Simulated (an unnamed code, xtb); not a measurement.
C4H7FS: which of two isomers lies lower

Structure I: `C[C@@H]1S[C@@]1(C)F`, a singlet. Structure II: `F[C@@H]1CCCS1`, a singlet. Both are isolated molecules in the gas phase, relaxed with B3LYP-D3(BJ)/def2-SVP, each in the lowest conformer that the search found.

Problem. Estimate E(II) − E(I) at the level CCSD(T)/def2-SVP + ΔMP2/def2-TZVPP.

Solution. Calculated at CCSD(T)/def2-SVP + ΔMP2/def2-TZVPP: E(II) − E(I) = −53.8 kJ/mol, so structure II lies lower.

How the difference moves with the method:

```tsv
level	geometry	E(II) − E(I) (kJ/mol)	departure from the last row (kJ/mol)	job, with rough time for the two
GFN2-xTB	GFN2-xTB	−49.3	+4.5	optimisation
HF/STO-3G	GFN2-xTB	−135.7	−81.9	single point, 0.36 s
r2SCAN-D4/def2-SVP	GFN2-xTB	−44.1	+9.7	single point, 4.6 s
B3LYP-D3(BJ)/def2-SVP	B3LYP-D3(BJ)/def2-SVP	−47.2	+6.7	optimisation, 36 s
HF/def2-SVP	B3LYP-D3(BJ)/def2-SVP	−54.4	−0.6	part of the CCSD(T) run
MP2/def2-SVP	B3LYP-D3(BJ)/def2-SVP	−42.1	+11.8	part of the CCSD(T) run
CCSD(T)/def2-SVP	B3LYP-D3(BJ)/def2-SVP	−46.3	+7.6	single point
CCSD(T)/def2-SVP + ΔMP2/def2-TZVPP	B3LYP-D3(BJ)/def2-SVP	−53.8		single point, 53 s
```

As drawn, both hold the same kinds of bond in the same numbers. Structure I has 2 methyl groups, II 0. Structure I has a 3-membered ring, II a 5-membered ring.

The levels shown agree on the order. The largest departure from CCSD(T)/def2-SVP + ΔMP2/def2-TZVPP is that of HF/STO-3G, 81.9 kJ/mol. The last row adds to CCSD(T) the change of the MP2 difference between the two basis sets, here −7.6 kJ/mol.

With thermal terms from frequencies at re-optimised GFN2-xTB minima (ideal gas, soft modes damped towards free rotors, one conformer each, 298.15 K, 1 atm): on the last row, ΔE + ΔZPE = −46.9, ΔH = −50.2, ΔG = −44.2 kJ/mol.

The correlated steps freeze 10 core orbitals. Codes used: unnamed code, xtb 6.7.1; the last row on 2 threads of Arm Neoverse V2 on a shared host.
